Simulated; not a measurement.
# C2H4: active-space calculation from a Python script

A script is to give an active-space calculation; the system is C2H4.

Computed with an electronic-structure code through its Python package. The levels of theory stand in the script.

**1. Starting point**

Bond lengths: C1–C2 1.316 Å, C1–H3 1.078 Å, C1–H4 1.078 Å, C2–H5 1.078 Å, C2–H6 1.078 Å. Angles: C1–C2–H5 122.0°, C1–C2–H6 122.0°, H5–C2–H6 116.0°, C2–C1–H3 122.0°, C2–C1–H4 122.0°, H3–C1–H4 116.0°.

c2h4.xyz, read by the script:

```xyz
6

C    -0.08688   -0.63679   -0.14222
C     0.08665    0.63672    0.14216
H     0.03118   -1.40901    0.60040
H    -0.35624   -0.96985   -1.13123
H    -0.02925    1.40908   -0.60062
H     0.35454    0.96985    1.13152
```

**2. The code**

cas_c2h4.py reads:

```python
'''Active-space calculation on C2H4.'''

import dft

c2h4 = dft.Crystal.molecule_from_extxyz('c2h4.xyz')

model = (
    c2h4.calculation()
    .basis(gaussian='6-31G*')
    .correlation(active_electrons=4, active_orbitals=4)
)
for method in [None, 'sc_nevpt2', 'fic_mrcisd_q']:
    data = (model if method is None else model.correlation(method)).run().report
    space = data['configurations']
    state = space['states'][0]
    print(method or 'casscf', f'total {data["free_energy_ev"] / 27.211386246:.6f} Ha, active-space state {state["energy"]["hartree"]:.6f} Ha, mean field {data["reference_energy_ev"] / 27.211386246:.6f} Ha')
    print('  determinants', state['n_determinants'], ' natural occupations', [round(n, 3) for n in space['natural_occupations']])
```

**3. What the engine is handed**

The engine receives this input (first run):

```yaml
crystal:
  periodic: [false, false, false]
  atoms:
    - { symbol: C, position_ang: [-0.08688, -0.63679, -0.14222] }
    - { symbol: C, position_ang: [0.08665, 0.63672, 0.14216] }
    - { symbol: H, position_ang: [0.03118, -1.40901, 0.6004] }
    - { symbol: H, position_ang: [-0.35624, -0.96985, -1.13123] }
    - { symbol: H, position_ang: [-0.02925, 1.40908, -0.60062] }
    - { symbol: H, position_ang: [0.35454, 0.96985, 1.13152] }
basis:
  gaussian:
    orbitals: "6-31G*"
correlation:
  active_space:
    window:
      electrons: 4
      orbitals: 4
```

**4. Running it**

The run is started by

```console
> python cas_c2h4.py
```

Standard output:

```text
casscf total -78.084636 Ha, active-space state -78.084636 Ha, mean field -78.031701 Ha
  determinants 36  natural occupations [1.984, 1.929, 0.071, 0.016]
sc_nevpt2 total -78.282296 Ha, active-space state -78.084634 Ha, mean field -78.031701 Ha
  determinants 36  natural occupations [1.984, 1.929, 0.071, 0.016]
fic_mrcisd_q total -78.320104 Ha, active-space state -78.084634 Ha, mean field -78.031701 Ha
  determinants 36  natural occupations [1.984, 1.929, 0.071, 0.016]
```

It took 1.2 s on 1 thread of AMD EPYC 9R45 (Zen 5), shared host; peak memory 0.16 GiB.

**5. What changed from run to run**

The engine's inputs for the other runs:

Run 2, against run 1:

```diff
@@ -13,0 +14 @@
+  method: sc_nevpt2
```

Run 3, against run 1:

```diff
@@ -13,0 +14 @@
+  method: fic_mrcisd_q
```

Lines on the test bed's own set-up are left out of the output.

**6. What each run gave**

From the records of these 3 runs:

```csv
run,method,energy (eV),SCF cycles,CPU time (s)
1,not set,-2124.7912,11,0.19
2,sc_nevpt2,-2130.1698,11,0.21
3,fic_mrcisd_q,-2131.1986,11,0.34
```

**7. Outcome**

| quantity | value |
| --- | --- |
| natural occupations | 1.984, 1.929, 0.071, 0.016 |
| runs compared | 3 |

The natural occupations stay near whole numbers, so one determinant describes the state well. All 3 runs converged. The geometry is a force-field or estimated start, not a minimum of this method, and the basis set is short of its limit. The active space starts as a window about the frontier orbitals and is then optimised, not chosen by chemistry.
